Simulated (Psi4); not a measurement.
C4H5, doublet, geometry from GFN2-xTB. Base run: Psi4 with HF/pcseg-1.

Geometry (Å):
```xyz
9

C     -0.0110     1.1530     0.2927
C      0.0061    -1.0716     0.3628
C      0.7779     0.0518    -0.2470
C     -0.7753     0.0395    -0.2573
H     -0.0166     2.1629    -0.0793
H     -0.0005    -1.1495     1.4429
H      0.0170    -2.0327    -0.1399
H      1.4844     0.0035    -1.0557
H     -1.4702    -0.0198    -1.0752
```
Charge 0, spin multiplicity 2.
Orbitals are unrestricted.
All else is at Psi4's defaults (density fitting).
Base energy -154.18960 Eh.

Variants of this job, named by their change:

```json
[
 {"change": "base", "ΔE vs base (kcal/mol)": "0.000", "<S^2>": "0.758", "SCF cycles": "11", "dipole (D)": "1.61"},
 {"change": "charge = 2; multiplicity = 2", "ΔE vs base (kcal/mol)": "554.0", "<S^2>": "0.768", "SCF cycles": "13", "dipole (D)": "-"},
 {"change": "charge = 1; multiplicity = 3", "ΔE vs base (kcal/mol)": "212.0", "<S^2>": "2.034", "SCF cycles": "12", "dipole (D)": "-"},
 {"change": "charge = 0; multiplicity = 6", "ΔE vs base (kcal/mol)": "375.7", "<S^2>": "8.778", "SCF cycles": "16", "dipole (D)": "3.63"},
 {"change": "charge = 0; multiplicity = 4", "ΔE vs base (kcal/mol)": "150.9", "<S^2>": "3.769", "SCF cycles": "12", "dipole (D)": "1.27"},
 {"change": "charge = 1; multiplicity = 1", "ΔE vs base (kcal/mol)": "156.5", "<S^2>": "0.000", "SCF cycles": "9", "dipole (D)": "-"},
 {"change": "charge = -1; multiplicity = 1", "ΔE vs base (kcal/mol)": "53.25", "<S^2>": "0.000", "SCF cycles": "9", "dipole (D)": "-"},
 {"change": "reference = restricted open-shell", "ΔE vs base (kcal/mol)": "2.04", "<S^2>": "-", "SCF cycles": "9", "dipole (D)": "1.60"},
 {"change": "charge = 0; multiplicity = 4; reference = restricted open-shell", "ΔE vs base (kcal/mol)": "156.0", "<S^2>": "-", "SCF cycles": "10", "dipole (D)": "1.27"}
]
```

Open shells are given as the SCF converged; they aren't shown to be the lowest states, and a large step between rows can be another state.

All states are at the same geometry, so the differences are vertical. Another spin state of an ion may lie lower. Anions depend strongly on diffuse functions, and one that lies above the neutral species isn't bound at this level. A row whose <S^2> is well above S(S+1) is a mixture of spin states.
